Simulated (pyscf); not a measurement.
H₂O + O=B–OH -> HO–B(OH)–OH, an addition across a multiple bond or ene-type step (singlet surface; H–O broken, B–O, H–O formed). Optimised with ωB97X-D3(BJ)/def2-SVP in PySCF. Correlated levels are frozen-core, on RHF or UHF. ΔMP2 is the change of the MP2 total energy from the triple- to the quadruple-zeta basis. Energies in eV from the separated reactants.

Small-basis levels: PySCF, no dispersion term, spherical d functions. AM1 to PM7: differences of heats of formation from MOPAC, which are fitted to 298 K values and so differ in kind from electronic energies by zero-point and thermal terms. GFN2-xTB: tblite. Cost: rough CPU time at the saddle relative to B3LYP/6-31G*, from one job on a shared machine.

```json
[
 {"level": "B3LYP/3-21G", "barrier": "-0.70", "reaction energy": "-2.95", "cost": "0.7"},
 {"level": "B3LYP/LANL2DZ", "barrier": "0.19", "reaction energy": "-2.38", "cost": "0.7"},
 {"level": "B3LYP/6-31G*", "barrier": "-0.01", "reaction energy": "-2.42", "cost": "1"},
 {"level": "B3LYP/6-311+G**", "barrier": "0.31", "reaction energy": "-2.15", "cost": "1"},
 {"level": "B3LYP/def2-SVP", "barrier": "-0.09", "reaction energy": "-2.51", "cost": "0.8"},
  {"level": "GFN2-xTB", "barrier": "0.86", "reaction energy": "-1.58", "cost": "–"},
  {"level": "AM1", "barrier": "0.70", "reaction energy": "-2.39", "cost": "–"},
  {"level": "PM6", "barrier": "0.18", "reaction energy": "-2.02", "cost": "–"},
  {"level": "PM7", "barrier": "0.63", "reaction energy": "-1.52", "cost": "–"},
 {"level": "CCSD(T)/def2-TZVPP + ΔMP2(QZVPP)", "barrier": "0.18", "reaction energy": "-2.34", "cost": "–"}
]
```

Against the last row the barrier runs from -0.88 (B3LYP/3-21G) to +0.68 eV (GFN2-xTB); PM6 happens to lie closest here (0.00 eV apart). At B3LYP/3-21G, B3LYP/6-31G*, B3LYP/def2-SVP this geometry lies under one side, so the entry may be no barrier of that level: it is a single point on another level's saddle. CCSD(T)/def2-TZVPP + ΔMP2(QZVPP) has limits of its own. On the reactant side the descent ends in an adduct with a B–O contact, 0.28 eV under the separated species and 0.35 eV under the saddle at ωB97X-D3(BJ)/def2-TZVP. What is counted as formed (B–O) is already present as a longer contact in the reactant adduct; forming that adduct is a step of its own. At ωB97X-D3(BJ)/def2-TZVP the barrier from the zero used here is 0.07 eV. One saddle was located; it need not be the lowest between these sides. The CCSD(T) − MP2 part came from the unnamed code, without density fitting, on the same reference.
